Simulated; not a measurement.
A made-up structure of C3H5S (charge +1), closed shell:

```tsv
atom	x (Å)	y (Å)	z (Å)
C1	-0.5545	1.1598	-0.6523
C2	0.1373	-0.0727	-0.3225
C3	0.4048	-0.9765	0.7687
S4	0.4213	0.1796	-1.8967
H5	-1.6331	1.1420	-0.7864
H6	-0.1144	2.1090	-0.3574
H7	-1.0953	1.4384	0.2158
H8	0.8718	-0.4039	1.5829
H9	1.0244	-1.8235	0.4835
```

It is relaxed with PBE-D4/def2-SVP and then PBE0-D4/def2-TZVP. Atoms count as bonded within 1.22 times the sum of their covalent radii (H–H: 0.88 Å). The end point is not checked to be a true minimum.

Problem. Does its bonding change? (A judgement: the text doesn't fix the answer.)

Solution. The calculation gives: Yes. Formed: none; broken: C1–C2.

Where it ends: The first stage lowers the energy by 4.43 eV in 23 steps. It ends as C₃H₅S ([CH2][C][S][CH3]), total charge +1:
C1  (-0.803, 1.734, -0.787)
C2  (0.351, -0.618, -0.107)
C3  (0.819, -1.327, 0.858)
S4  (-0.187, 0.137, -1.384)
H5  (-1.842, 1.801, -1.113)
H6  (-0.202, 2.500, -1.279)
H7  (-0.718, 1.790, 0.295)
H8  (0.174, -2.010, 1.410)
H9  (1.868, -1.255, 1.144)
(Å)

Labels in which every atom is bracketed show which atoms are joined, not bond orders.

For scale, one of the runs: PBE0-D4/def2-TZVP relaxation, 160 basis functions, launched by `dft run in.yaml --threads 2 --pin off --events-out ev --progress --plain --max-ram 4352MiB`. The run took about 2.1 min on 2 CPU threads of an Arm Neoverse V1 (shared host).
